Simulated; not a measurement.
in.yaml

```yaml
crystal:
  periodic: [false, false, false]
  atoms:
    - {symbol: Si, position_ang: [0.000000, 0.000000, 0.000000]}
    - {symbol: Cl, position_ang: [0.000000, 0.000000, 1.621000]}
basis:
  gaussian: {orbitals: 6-31G, point_charges: [{charge: 0.50, position_ang: [4.909, 0.384, 0.283]}]}
magnetization: {spin_polarized: false, initial_magnetization: 1}
hamiltonian: {xc: hf}
scf: {lower_state_search: light}
output: {orbitals: {seedname: orbitals}}
```

```sh
$ dft run in.yaml --threads 1 --pin off --events-out ev --progress --plain --max-ram 2393MiB
```

Output:

```
283 factors; integrals over basis functions are off by at most 8.2e-5 eV
mean field evaluation 1: about -20357.4919 eV, gradient 7.4e0 eV
mean field evaluation 2: about -20357.4981 eV, gradient 7.4e0 eV
mean field evaluation 4: about -20357.8240 eV, gradient 3.9e-1 eV
mean field evaluation 8: about -20357.8261 eV, gradient 1.2e-5 eV
mean field evaluation 16: about -20357.6882 eV, gradient 3.0e0 eV
mean field evaluation 32: about -20357.7872 eV, gradient 1.2e-1 eV
mean field -20357.82608853 eV, -748.1363097233 hartree, gradient 2.8e-6 eV, S^2 0.750000; 2 other end points of the search recorded, 0 dependent functions left out
reference -20357.82608853 eV, -748.1363097233 hartree; 16, 15 occupied and 10, 11 virtual orbitals, 283 factors
Total energy: -20357.82608853 eV, -748.1363097233 hartree
```

Ran on 1 thread of AMD EPYC 9R45, shared host: 0.15 s wall, 0.08 GiB peak host memory.
